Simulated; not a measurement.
Input file:

```yaml
crystal:
  periodic: [false, false, false]
  atoms:
    - {symbol: Si, position_ang: [0.000000, 0.000000, 0.000000]}
    - {symbol: N, position_ang: [0.000000, 0.000000, 1.516000]}
basis:
  gaussian: {orbitals: 6-31G, point_charges: [{charge: -1.00, position_ang: [3.261, -0.981, -0.363]}]}
magnetization: {spin_polarized: true, initial_magnetization: 3}
hamiltonian: {xc: {name: PBE}}
correlation: {method: ccsdt_q, electrons: all}
```

```sh
$ dft run in.yaml --threads 1 --pin off --events-out ev --progress --plain --max-ram 2393MiB
```

Output:

```
462 factors; integrals over basis functions are off by at most 3.7e-8 eV
mean field evaluation 1: about -9344.7246 eV, gradient 3.8e1 eV
mean field evaluation 2: about -9344.7182 eV, gradient 3.8e1 eV
mean field evaluation 4: about -9352.3836 eV, gradient 4.4e0 eV
mean field evaluation 8: about -9352.3837 eV, gradient 4.4e0 eV
mean field evaluation 16: about -9352.9864 eV, gradient 1.9e-2 eV
mean field evaluation 32: about -9352.9864 eV, gradient 4.3e-2 eV
mean field evaluation 64: about -9352.9683 eV, gradient 2.9e-1 eV
mean field evaluation 96: about -9342.0206 eV, gradient 7.0e0 eV
mean field -9352.98646434 eV, -343.7159128827 hartree, gradient 8.1e-6 eV, S^2 3.753369; 7 other end points of the search recorded, 0 dependent functions left out
reference -9335.78447530 eV, -343.0837514454 hartree; 12, 9 occupied and 10, 13 virtual orbitals, 462 factors
second order -3.52067358 eV of doubles, -0.33218294 eV of singles
cycle   1  -3.66028972 eV  change    1.9e-1 eV  update   9.2e-2
cycle   2  -3.91442568 eV  change   -2.5e-1 eV  update   5.2e-2
...
cycle  24  -4.37915081 eV  change   -1.1e-5 eV  update   4.8e-6
cycle  25  -4.37914624 eV  change    4.6e-6 eV  update   3.4e-6
cycle  26  -4.37914438 eV  change    1.9e-6 eV  update   1.9e-6
cycle  27  -4.37914416 eV  change    2.2e-7 eV  update   1.3e-6
cycle  28  -4.37914386 eV  change    3.0e-7 eV  update   8.7e-7
cycle  29  -4.37914356 eV  change    3.0e-7 eV  update   5.9e-7
cycle  30  -4.37914341 eV  change    1.5e-7 eV  update   4.7e-7
cycle  31  -4.37914310 eV  change    3.2e-7 eV  update   3.9e-7
cycle  32  -4.37914244 eV  change    6.6e-7 eV  update   3.0e-7
cycle  33  -4.37914205 eV  change    3.9e-7 eV  update   1.7e-7
perturbative correction -0.05751982 eV, -0.0021138143 hartree
Total energy: -9340.22113717 eV, -343.2467957617 hartree
```

Ran on 1 thread of Arm Neoverse V1, shared host: 16 s wall, 0.28 GiB peak host memory.
